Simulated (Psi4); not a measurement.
# BH3SO (SMILES OBS): TPSS/3-21G (sweep point 2)

Aim: the vertical ionisation energy of BH3SO at TPSS/3-21G (sweep point 2), from 2 runs. Input form: a Python script.

The calculation is run with Psi4 1.11.

### Step 1. The molecule

BH3SO has 6 atoms, charge 0, and is taken as a singlet. SMILES: `OBS`. The shape is that of a PBE0-D4/def2-TZVP optimisation. This is one conformer, not always the lowest.

Bond lengths: O1–B2 1.351 Å, B2–S3 1.813 Å, O1–H4 0.961 Å, B2–H5 1.193 Å, S3–H6 1.340 Å. Angles: O1–B2–S3 121.4°, O1–B2–H5 118.0°, S3–B2–H5 120.6°, B2–O1–H4 115.3°, B2–S3–H6 96.0°.

### Step 2. A single-point energy at TPSS/3-21G (sweep point 2)

The input, bh3os.py:

```python
import psi4

psi4.set_memory(1600000000)
psi4.set_num_threads(1)
psi4.set_output_file('psi4.out', False)

geom = psi4.geometry("""
0 1
O     -2.08701353    -0.17083124    -1.89312763
B      0.10317905     0.32068652    -0.67671093
S      0.63664873    -0.74171750     2.53620143
H     -3.31287887    -1.10945821    -0.93617032
H      1.68998207     1.48078939    -1.77993304
H      2.97008255     0.22034207     2.74974048
units au
symmetry c1
""")

psi4.set_options({
    'puream': True,
    'scf_type': 'pk',
    'dft_radial_points': 99,
    'dft_spherical_points': 590,
})

e_tot, wfn = psi4.energy('tpss/3-21G', return_wfn=True)
print(f'tpss/3-21G energy: {e_tot:.10f} Eh')
for k, v in sorted(psi4.core.scalar_variables().items()):
    print(f'{k:45s} {v:18.10f}')
```

Command:

```bash
$ python bh3os.py
```

psi4.out:

```text
Psi4 1.11 release

   => Loading Basis Set <=

    Name: 3-21G
    Role: ORBITAL
    Keyword: BASIS

         ---------------------------------------------------------
                                   SCF
                              RKS Reference
                        1 Threads,   1525 MiB Core
         ---------------------------------------------------------

  ==> Geometry <==

    Molecular point group: c1
    Full point group: C1

    Geometry (in Bohr), charge = 0, multiplicity = 1:

       Center              X                  Y                   Z               Mass
    ------------   -----------------  -----------------  -----------------  -----------------
         O           -1.917126316540     0.189167486019    -2.592984799043    15.994914619570
         B            0.273066263460     0.680685246019    -1.376568099043    11.009305360000
         S            0.806535943460    -0.381718773981     1.836344260957    31.972071174400
         H           -3.142991656540    -0.749459483981    -1.636027489043     1.007825032230
         H            1.859869283460     1.840788116019    -2.479790209043     1.007825032230
         H            3.139969763460     0.580340796019     2.049883310957     1.007825032230

  Running in c1 symmetry.

  Rotational constants: A =      1.60960  B =      0.18221  C =      0.16368 [cm^-1]
  Rotational constants: A =  48254.50092  B =   5462.51914  C =   4907.03197 [MHz]
  Nuclear repulsion =   88.768868558049263

  Charge       = 0
  Multiplicity = 1
  Electrons    = 32
  Nalpha       = 16
  Nbeta        = 16

  ==> Algorithm <==

  SCF Algorithm Type is PK.
  DIIS enabled.
  MOM disabled.
  Fractional occupation disabled.
  Guess Type is SAD.
  Energy threshold   = 1.00e-06
  Density threshold  = 1.00e-06
  Integral threshold = 1.00e-12

  ==> Primary Basis <==

  Basis Set: 3-21G
    Blend: 3-21G
    Number of shells: 23
    Number of basis functions: 37
    Number of Cartesian functions: 37
    Spherical Harmonics?: true
    Max angular momentum: 1

  ==> DFT Potential <==

   => LibXC <=

    Version 7.1.2

   => Composite Functional: TPSS <=

    TPSS Meta-GGA XC Functional

    Deriv               =              1
    GGA                 =           TRUE
    Meta                =           TRUE

    Exchange Hybrid     =          FALSE
    MP2 Hybrid          =          FALSE

   => Exchange Functionals <=

    1.0000   XC_MGGA_X_TPSS

   => Correlation Functionals <=

    1.0000   XC_MGGA_C_TPSS

   => LibXC Density Thresholds  <==

    XC_MGGA_C_TPSS:  1.00E-15
    XC_MGGA_X_TPSS:  1.00E-15

   => Molecular Quadrature <=

    Radial Scheme          =       TREUTLER
    Pruning Scheme         =           NONE
    Nuclear Scheme         =       TREUTLER

    Blocking Scheme        =         OCTREE
    BS radius alpha        =              1
    Pruning alpha          =              1
    Radial Points          =             99
    Spherical Points       =            590
    Total Points           =         330833
    Total Blocks           =           2455
    Max Points             =            256
    Max Functions          =             36
    Weights Tolerance      =       1.00E-15

  ==> Integral Setup <==

  Using in-core PK algorithm.
   Calculation information:
      Number of atoms:                   6
      Number of AO shells:              23
      Number of primitives:             42
      Number of atomic orbitals:        37
      Number of basis functions:        37

      Integral cutoff                 1.00e-12
      Number of threads:                 1

  Performing in-core PK
  Using 494912 doubles for integral storage.
  We computed 34507 shell quartets total.
  Whereas there are 38226 unique shell quartets.

  ==> DiskJK: Disk-Based J/K Matrices <==

    J tasked:                  Yes
    K tasked:                   No
    wK tasked:                  No
    Memory [MiB]:              425
    Schwarz Cutoff:          1E-12

  Cached 100.0% of DFT collocation blocks in 0.702 [GiB].

  Minimum eigenvalue in the overlap matrix is 1.7042191381E-02.
  Reciprocal condition number of the overlap matrix is 4.5707159756E-03.
    Using symmetric orthogonalization.

  ==> Pre-Iterations <==

  SCF Guess: Superposition of Atomic Densities via on-the-fly atomic UHF (no occupation information).

   -------------------------
    Irrep   Nso     Nmo
   -------------------------
     A         37      37
   -------------------------
    Total      37      37
   -------------------------

  ==> Iterations <==

                        Total Energy        Delta E     RMS |[F,P]|

   @RKS iter SAD:  -497.31367027838468   -4.97314e+02   0.00000e+00
   @RKS iter   1:  -497.50318170201882   -1.89511e-01   1.47857e-02 DIIS/ADIIS
   @RKS iter   2:  -497.26793381754612    2.35248e-01   2.53900e-02 DIIS/ADIIS
   @RKS iter   3:  -497.61310789255418   -3.45174e-01   4.25737e-03 DIIS/ADIIS
   @RKS iter   4:  -497.62688608114809   -1.37782e-02   9.59237e-04 DIIS/ADIIS
   @RKS iter   5:  -497.62754800411534   -6.61923e-04   3.49780e-04 DIIS/ADIIS
   @RKS iter   6:  -497.62765895747486   -1.10953e-04   8.79643e-05 DIIS
   @RKS iter   7:  -497.62766674265970   -7.78518e-06   1.32868e-05 DIIS
   @RKS iter   8:  -497.62766686657250   -1.23913e-07   1.00517e-06 DIIS
   @RKS iter   9:  -497.62766686755407   -9.81572e-10   1.43459e-07 DIIS
  Energy and wave function converged.

  ==> Post-Iterations <==

   Electrons on quadrature grid:
      Ntotal   =   32.0000000257 ; deviation = 2.569e-08

    Orbital Energies [Eh]
    ---------------------

    Doubly Occupied:

       1A    -87.738079     2A    -18.847085     3A     -7.688810
       4A     -6.607828     5A     -5.674829     6A     -5.668548
       7A     -5.663758     8A     -0.995589     9A     -0.710721
      10A     -0.542093    11A     -0.436729    12A     -0.386735
      13A     -0.338542    14A     -0.332342    15A     -0.275676
      16A     -0.247028

    Virtual:

      17A     -0.016946    18A      0.008804    19A      0.078011
      20A      0.107955    21A      0.206047    22A      0.251807
      23A      0.421181    24A      0.427727    25A      0.487137
      26A      0.501553    27A      0.520403    28A      0.531850
      29A      0.614306    30A      0.773843    31A      0.947879
      32A      0.959969    33A      1.161274    34A      1.407408
      35A      1.565635    36A      1.735976    37A      2.875230

    Final Occupation by Irrep:
              A
    DOCC [    16 ]
    NA   [    16 ]
    NB   [    16 ]

  @RKS Final Energy:  -497.62766686755407

   => Energetics <=

    Nuclear Repulsion Energy =             88.7688685580492631
    One-Electron Energy =                -861.5862653485194187
    Two-Electron Energy =                 314.6215218519576524
    DFT Exchange-Correlation Energy =     -39.4317919290415304
    Empirical Dispersion Energy =           0.0000000000000000
    VV10 Nonlocal Energy =                  0.0000000000000000
    Total Energy =                       -497.6276668675540691

Computation Completed

Properties will be evaluated at   0.000000,   0.000000,   0.000000 [a0]

Properties computed using the SCF density matrix

 Multipole Moments:

 ------------------------------------------------------------------------------------
     Multipole            Electronic (a.u.)      Nuclear  (a.u.)        Total (a.u.)
 ------------------------------------------------------------------------------------

 L = 1.  Multiply by 2.5417464519 to convert [e a0] to [Debye]
 Dipole X            :         -0.9103786            0.7897433           -0.1206354
 Dipole Y            :         -0.5705099            0.4809352           -0.0895747
 Dipole Z            :          0.3985670           -0.3111451            0.0874219
 Magnitude           :                                                    0.1738365

 ------------------------------------------------------------------------------------

	total time  =          8 seconds =       0.13 minutes
```

On the terminal:

```text
tpss/3-21G energy: -497.6276668676 Eh
CURRENT ENERGY                                   -497.6276668676
CURRENT REFERENCE ENERGY                         -497.6276668676
DD SOLVATION ENERGY                                 0.0000000000
DFT FUNCTIONAL TOTAL ENERGY                      -497.6276668676
DFT TOTAL ENERGY                                 -497.6276668676
DFT VV10 ENERGY                                     0.0000000000
DFT XC ENERGY                                     -39.4317919290
GRID ELECTRONS ALPHA                               16.0000000128
GRID ELECTRONS BETA                                16.0000000128
GRID ELECTRONS TOTAL                               32.0000000257
NUCLEAR REPULSION ENERGY                           88.7688685580
ONE-ELECTRON ENERGY                              -861.5862653485
PCM POLARIZATION ENERGY                             0.0000000000
PE ENERGY                                           0.0000000000
SCF ITERATION ENERGY                             -497.6276668676
SCF ITERATIONS                                      9.0000000000
SCF TOTAL ENERGY                                 -497.6276668676
TWO-ELECTRON ENERGY                               314.6215218520
XC GRID RADIAL POINTS                              99.0000000000
XC GRID SPHERICAL POINTS                          590.0000000000
XC GRID TOTAL POINTS                           330833.0000000000
```

Run time: 9.6 s. Hardware: 1 thread of Intel Xeon 6975P-C (Granite Rapids), shared host; peak memory 0.95 GiB.

### Step 3. The doublet cation, same level

The input, bh3os.py:

```python
import psi4

psi4.set_memory(1600000000)
psi4.set_num_threads(1)
psi4.set_output_file('output.dat', False)

mol = psi4.geometry("""
1 2
O     -2.08701353    -0.17083124    -1.89312763
B      0.10317905     0.32068652    -0.67671093
S      0.63664873    -0.74171750     2.53620143
H     -3.31287887    -1.10945821    -0.93617032
H      1.68998207     1.48078939    -1.77993304
H      2.97008255     0.22034207     2.74974048
units au
symmetry c1
""")

psi4.set_options({
    'basis': '3-21G',
    'reference': 'uks',
    'puream': True,
    'scf_type': 'pk',
    'dft_radial_points': 99,
    'dft_spherical_points': 590,
    'maxiter': 150,
})

e = psi4.energy("TPSS")
print('E =', round(e, 9))
```

Command:

```bash
$ python bh3os.py
```

output.dat:

```text
Psi4 1.11 release

   => Loading Basis Set <=

    Name: 3-21G
    Role: ORBITAL
    Keyword: BASIS

         ---------------------------------------------------------
                                   SCF
                              UKS Reference
                        1 Threads,   1525 MiB Core
         ---------------------------------------------------------

  ==> Geometry <==

    Molecular point group: c1
    Full point group: C1

    Geometry (in Bohr), charge = 1, multiplicity = 2:

       Center              X                  Y                   Z               Mass
    ------------   -----------------  -----------------  -----------------  -----------------
         O           -1.917126316540     0.189167486019    -2.592984799043    15.994914619570
         B            0.273066263460     0.680685246019    -1.376568099043    11.009305360000
         S            0.806535943460    -0.381718773981     1.836344260957    31.972071174400
         H           -3.142991656540    -0.749459483981    -1.636027489043     1.007825032230
         H            1.859869283460     1.840788116019    -2.479790209043     1.007825032230
         H            3.139969763460     0.580340796019     2.049883310957     1.007825032230

  Running in c1 symmetry.

  Rotational constants: A =      1.60960  B =      0.18221  C =      0.16368 [cm^-1]
  Rotational constants: A =  48254.50092  B =   5462.51914  C =   4907.03197 [MHz]
  Nuclear repulsion =   88.768868558049263

  Charge       = 1
  Multiplicity = 2
  Electrons    = 31
  Nalpha       = 16
  Nbeta        = 15

  ==> Algorithm <==

  SCF Algorithm Type is PK.
  DIIS enabled.
  MOM disabled.
  Fractional occupation disabled.
  Guess Type is SAD.
  Energy threshold   = 1.00e-06
  Density threshold  = 1.00e-06
  Integral threshold = 1.00e-12

  ==> Primary Basis <==

  Basis Set: 3-21G
    Blend: 3-21G
    Number of shells: 23
    Number of basis functions: 37
    Number of Cartesian functions: 37
    Spherical Harmonics?: true
    Max angular momentum: 1

  ==> DFT Potential <==

   => LibXC <=

    Version 7.1.2

   => Composite Functional: TPSS <=

    TPSS Meta-GGA XC Functional

    Deriv               =              1
    GGA                 =           TRUE
    Meta                =           TRUE

    Exchange Hybrid     =          FALSE
    MP2 Hybrid          =          FALSE

   => Exchange Functionals <=

    1.0000   XC_MGGA_X_TPSS

   => Correlation Functionals <=

    1.0000   XC_MGGA_C_TPSS

   => LibXC Density Thresholds  <==

    XC_MGGA_C_TPSS:  1.00E-15
    XC_MGGA_X_TPSS:  1.00E-15

   => Molecular Quadrature <=

    Radial Scheme          =       TREUTLER
    Pruning Scheme         =           NONE
    Nuclear Scheme         =       TREUTLER

    Blocking Scheme        =         OCTREE
    BS radius alpha        =              1
    Pruning alpha          =              1
    Radial Points          =             99
    Spherical Points       =            590
    Total Points           =         330833
    Total Blocks           =           2455
    Max Points             =            256
    Max Functions          =             36
    Weights Tolerance      =       1.00E-15

  ==> Integral Setup <==

  Using in-core PK algorithm.
   Calculation information:
      Number of atoms:                   6
      Number of AO shells:              23
      Number of primitives:             42
      Number of atomic orbitals:        37
      Number of basis functions:        37

      Integral cutoff                 1.00e-12
      Number of threads:                 1

  Performing in-core PK
  Using 494912 doubles for integral storage.
  We computed 34507 shell quartets total.
  Whereas there are 38226 unique shell quartets.

  ==> DiskJK: Disk-Based J/K Matrices <==

    J tasked:                  Yes
    K tasked:                   No
    wK tasked:                  No
    Memory [MiB]:              425
    Schwarz Cutoff:          1E-12

  Cached 100.0% of DFT collocation blocks in 0.702 [GiB].

  Minimum eigenvalue in the overlap matrix is 1.7042191381E-02.
  Reciprocal condition number of the overlap matrix is 4.5707159756E-03.
    Using symmetric orthogonalization.

  ==> Pre-Iterations <==

  SCF Guess: Superposition of Atomic Densities via on-the-fly atomic UHF (no occupation information).

   -------------------------
    Irrep   Nso     Nmo
   -------------------------
     A         37      37
   -------------------------
    Total      37      37
   -------------------------

  ==> Iterations <==

                        Total Energy        Delta E     RMS |[F,P]|

   @UKS iter SAD:  -497.31367027838468   -4.97314e+02   0.00000e+00
   @UKS iter   1:  -497.14829968671307    1.65371e-01   1.29646e-02 ADIIS/DIIS
   @UKS iter   2:  -496.07020512138195    1.07809e+00   4.00098e-02 ADIIS/DIIS
   @UKS iter   3:  -497.24085918021751   -1.17065e+00   3.05344e-03 ADIIS/DIIS
   @UKS iter   4:  -497.24450643312406   -3.64725e-03   1.91836e-03 ADIIS/DIIS
   @UKS iter   5:  -497.24757720554459   -3.07077e-03   9.51696e-05 DIIS
   @UKS iter   6:  -497.24759665084144   -1.94453e-05   5.57841e-05 DIIS
   @UKS iter   7:  -497.24760060015603   -3.94931e-06   3.56724e-05 DIIS
   @UKS iter   8:  -497.24760111259013   -5.12434e-07   3.00308e-05 DIIS
   @UKS iter   9:  -497.24760195463438   -8.42044e-07   3.81546e-06 DIIS
   @UKS iter  10:  -497.24760196850548   -1.38711e-08   8.46409e-07 DIIS
  Energy and wave function converged.

  ==> Post-Iterations <==

   Electrons on quadrature grid:
      Nalpha   =   15.9999999963 ; deviation = -3.660e-09
      Nbeta    =   15.0000000140 ; deviation = 1.402e-08
      Ntotal   =   31.0000000104 ; deviation = 1.036e-08

   @Spin Contamination Metric:   5.262471960E-03
   @S^2 Expected:                7.500000000E-01
   @S^2 Observed:                7.552624720E-01
   @S   Expected:                5.000000000E-01
   @S   Observed:                5.000000000E-01

    Orbital Energies [Eh]
    ---------------------

    Alpha Occupied:

       1A    -88.074008     2A    -19.125318     3A     -8.024499
       4A     -6.865116     5A     -6.011742     6A     -6.005796
       7A     -5.999306     8A     -1.263948     9A     -1.033606
      10A     -0.793954    11A     -0.723349    12A     -0.646062
      13A     -0.618143    14A     -0.597501    15A     -0.571527
      16A     -0.536831

    Alpha Virtual:

      17A     -0.272606    18A     -0.247381    19A     -0.156455
      20A     -0.142267    21A     -0.022194    22A      0.035572
      23A      0.182174    24A      0.196271    25A      0.223203
      26A      0.240236    27A      0.247254    28A      0.274969
      29A      0.350788    30A      0.521466    31A      0.699347
      32A      0.732966    33A      0.951548    34A      1.145050
      35A      1.325308    36A      1.494529    37A      2.610631

    Beta Occupied:

       1A    -88.069276     2A    -19.119731     3A     -8.020320
       4A     -6.866214     5A     -6.003000     6A     -5.998921
       7A     -5.996632     8A     -1.252349     9A     -1.004687
      10A     -0.791396    11A     -0.716969    12A     -0.637462
      13A     -0.591006    14A     -0.585823    15A     -0.530919

    Beta Virtual:

      16A     -0.510071    17A     -0.264987    18A     -0.239147
      19A     -0.148635    20A     -0.138494    21A     -0.020755
      22A      0.035294    23A      0.191434    24A      0.198730
      25A      0.234756    26A      0.251832    27A      0.274060
      28A      0.284465    29A      0.362908    30A      0.526917
      31A      0.704462    32A      0.736594    33A      0.948226
      34A      1.170732    35A      1.331330    36A      1.501017
      37A      2.624743

    Final Occupation by Irrep:
              A
    DOCC [    15 ]
    SOCC [     1 ]
    NA   [    16 ]
    NB   [    15 ]

  @UKS Final Energy:  -497.24760196850548

   => Energetics <=

    Nuclear Repulsion Energy =             88.7688685580492631
    One-Electron Energy =                -852.2857421192484253
    Two-Electron Energy =                 305.3660032058351135
    DFT Exchange-Correlation Energy =     -39.0967316131414222
    Empirical Dispersion Energy =           0.0000000000000000
    VV10 Nonlocal Energy =                  0.0000000000000000
    Total Energy =                       -497.2476019685054780

  UHF NO Occupations:
  HONO-2 :   14  A 1.9996793
  HONO-1 :   15  A 1.9979736
  HONO-0 :   16  A 1.0000000
  LUNO+0 :   17  A 0.0020264
  LUNO+1 :   18  A 0.0003207
  LUNO+2 :   19  A 0.0002220
  LUNO+3 :   20  A 0.0000278

Computation Completed

Properties will be evaluated at   0.000000,   0.000000,   0.000000 [a0]

Properties computed using the SCF density matrix

 Multipole Moments:

 ------------------------------------------------------------------------------------
     Multipole            Electronic (a.u.)      Nuclear  (a.u.)        Total (a.u.)
 ------------------------------------------------------------------------------------

 L = 1.  Multiply by 2.5417464519 to convert [e a0] to [Debye]
 Dipole X            :         -0.4788181            0.7897433            0.3109252
 Dipole Y            :         -0.6115735            0.4809352           -0.1306383
 Dipole Z            :          0.9786283           -0.3111451            0.6674832
 Magnitude           :                                                    0.7478467

 ------------------------------------------------------------------------------------

	total time  =         15 seconds =       0.25 minutes
```

Standard output:

```text
E = -497.247601969
```

It took 15 s on 1 thread of Intel Xeon 6975P-C (Granite Rapids), shared host; peak memory 0.95 GiB.

### Step 4. Outcome

At TPSS/3-21G (sweep point 2):

```
                                          quantity          value
                       singlet BH3SO: total energy  -497.62767 Eh
                      singlet BH3SO: dipole moment         0.44 D
                        singlet BH3SO: HOMO energy       -6.72 eV
                        singlet BH3SO: LUMO energy       -0.46 eV
                      singlet BH3SO: HOMO–LUMO gap        6.26 eV
                      doublet cation: total energy  -497.24760 Eh
doublet cation: HOMO energy (highest over α and β)      -14.45 eV
 doublet cation: LUMO energy (lowest over α and β)      -13.88 eV
                              doublet cation: ⟨S²⟩          0.755
vertical ionisation energy (to the doublet cation)      10.342 eV
```

In words: The vertical ionisation energy comes to 10.34 eV (238 kcal/mol). −ε(HOMO) before ionisation, 6.72 eV, is 3.62 eV below this ionisation energy.
